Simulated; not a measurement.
Job for the program: U-CCSD(T)/cc-pV(D+d)Z on SO2 (SMILES O=S=O), 2S+1 = 3, a spin state set in the input, which need not be the lowest, at the other state's geometry. Files ending in .json are basis or fitting sets from the Basis Set Exchange.

Input:
```yaml
crystal:
  periodic: [false, false, false]
  atoms:
    - {symbol: O, position_ang: [-1.23050770, -0.39238009, 0.00000000]}
    - {symbol: S, position_ang: [-0.00788686, 0.36567011, 0.00000000]}
    - {symbol: O, position_ang: [1.24628141, -0.33896014, 0.00000000]}
basis:
  gaussian:
    orbitals: cc-pV_D+d_Z.json
magnetization: {spin_polarized: true, initial_magnetization: 2}
correlation: {method: ccsd_t, electrons: outside_noble_gas}
scf: {omitted_lower_state_checks: [cluster_reference]}
```

The head of its log:

```
WARN dft: RAYON_NUM_THREADS=1 ignored (pool sized by the plan → 1); use --threads N
Functional definition: HF
these checks for a lower state are left out or cut short: cluster_reference
integrals: 0.03 GiB planned
486 factors; integrals over basis functions are off by at most 9.4e-4 eV
mean field: 0.13 GiB planned
mean field evaluation 1: about -14884.4721 eV, gradient 2.7e1 eV
mean field evaluation 2: about -14884.5449 eV, gradient 2.7e1 eV
mean field evaluation 4: about -14887.6555 eV, gradient 2.8e0 eV
mean field evaluation 8: about -14887.7459 eV, gradient 2.4e-1 eV
mean field evaluation 16: about -14887.7483 eV, gradient 8.3e-3 eV
mean field evaluation 32: about -14887.7913 eV, gradient 1.0e0 eV
mean field evaluation 64: about -14887.8639 eV, gradient 1.2e-1 eV
mean field evaluation 96: about -14885.6138 eV, gradient 1.5e1 eV
mean field evaluation 128: about -14887.1250 eV, gradient 6.5e0 eV
mean field evaluation 160: about -14887.6983 eV, gradient 1.7e0 eV
mean field -14887.89831902 eV, -547.1201718442 hartree, gradient 2.8e-6 eV, S^2 2.052205; 14 other end points of the search recorded, 0 dependent functions left out
7 core orbitals not correlated
reference -14887.89831902 eV, -547.1201718442 hartree; 10, 8 occupied and 34, 36 virtual orbitals, 486 factors
```

Problem. Predict the final total energy.

Solution. -547.6219 hartree (reference determinant -547.1202, T1 diagnostic 0.090).
